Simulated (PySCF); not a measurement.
A species of formula C8H6 has this rotational fingerprint, computed with PySCF 2.14.0, PBE0-D3(BJ)/def2-SVP geometry optimisation, gas phase:

```
Rotational constants : A = 6769, B = 1426, C = 1178 MHz
Dipole components    : |μa| = 4.71 D, |μb| = 0.00 D, |μc| = 0.00 D
Inertial defect      : 0.00 u·Å²
κ                    : -0.91
```

Question: Which structure is it? (One computed conformer of each.)
A. `C#CC#CCC#CC`
B. `C#CC=C1C=CC=C1`
C. `C#Cc1ccccc1`
D. `C#CC(=C=CC)C#C`
E. `C1=CC=CC1=C1C=C1`

Answer: E. It is C1=CC(=C2C=C2)C=C1, a near-prolate asymmetric top, point group C2v. The candidates at the same level (rigid rotor, commonest isotopes):

```tsv
SMILES	A (MHz)	B (MHz)	C (MHz)	μa (D)	μb (D)	μc (D)	Δ (u·Å²)	point group	rotor
C#CC#CCC#CC	5749	691.3	621.9	1.26	0.09	0.00	-6.31	–	near-prolate asymmetric top
C1=CC(=C2C=C2)C=C1	6769	1426	1178	4.71	0.00	0.00	0.00	C2v	near-prolate asymmetric top
C#CC(=C=CC)C#C	2590	1364	939.4	1.61	0.00	0.01	-27.71	Cs	asymmetric top
C#Cc1ccccc1	5681	1527	1203	0.65	0.00	0.00	0.00	C2v	asymmetric top
C#CC=C1C=CC=C1	6592	1292	1080	0.53	0.10	0.00	0.00	Cs	near-prolate asymmetric top
```

`C#CC(=C=CC)C#C` has A 62 % too low; `C#Cc1ccccc1` has A 16 % too low; `C#CC=C1C=CC=C1` has B 9 % too low; `C#CC#CCC#CC` has B 52 % too low. In the right answer the symmetry axis of this C2v structure is a, so μb and μc vanish by symmetry. No structure here is proved a minimum.

Time and hardware: 5 timed runs behind this (PBE0-D3(BJ)/def2-SVP geometry optimisation; inputs of 14 atoms) needed 24 s to 1.9 min of wall time each (median 37 s), on one thread of Arm Neoverse V2 or Intel Xeon Platinum 8488C (where recorded). Some hosts were shared, so the times are rough.
